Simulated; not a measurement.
Input file for the program: R-CAM-B3LYP/def2-TZVPPD on PH3 (SMILES P) with ghost functions. Files ending in .json are basis or fitting sets from the Basis Set Exchange.

Input:
```yaml
crystal:
  periodic: [false, false, false]
  atoms:
    - {symbol: P, position_ang: [-0.45874162, 0.10216206, 0.23450807]}
    - {symbol: H, position_ang: [0.05374564, -1.06701179, -0.37814105]}
    - {symbol: H, position_ang: [-1.74795091, -0.02484158, -0.33713216]}
    - {symbol: H, position_ang: [0.02511990, 0.97796109, -0.76738349]}
basis:
  gaussian:
    orbitals: def2-TZVPPD.json
    ghost_atoms:
      - {symbol: I, position_ang: [0.08468098, 0.88053868, 4.33769672]}
      - {symbol: H, position_ang: [-0.12517604, 0.58017426, 2.74866410]}
hamiltonian:
  xc: {name: CAM-B3LYP}
scf: {lower_state_search: off}
```

It printed:

```
WARN dft: RAYON_NUM_THREADS=2 ignored (pool sized by the plan → 2); use --threads N
Functional definition: CAM-B3LYP
these checks for a lower state are left out or cut short: stability, starts, cluster_reference, orbital_swaps, neighbouring_geometries, increment
integrals: 0.09 GiB planned
892 factors; their error is unknown
integrals: 0.12 GiB planned
250 factors; integrals over basis functions are off by at most 1.0e-4 eV
mean field: 0.70 GiB planned
mean field evaluation 1: about -9337.5311 eV, gradient 8.5e0 eV
mean field evaluation 2: about -9337.7234 eV, gradient 5.5e0 eV
mean field evaluation 4: about -9337.7836 eV, gradient 1.8e-1 eV
mean field evaluation 8: about -9337.7901 eV, gradient 3.3e-2 eV
mean field evaluation 16: about -9337.7901 eV, gradient 2.3e-6 eV
mean field -9337.79011667 eV, -343.1574574063 hartree, gradient 2.3e-6 eV, S^2 0.000000; 0 other end points of the search recorded, 0 dependent functions left out
reference -9337.79022873 eV, -343.1574615242 hartree; 9, 9 occupied and 166, 166 virtual orbitals, 892 factors
Total energy: -9337.79022873 eV, -343.1574615242 hartree
Checks for a lower state left out: stability, starts, cluster_reference, orbital_swaps, neighbouring_geometries, increment
```

The run converged.

Cost: around 2.9 core-seconds (rough).
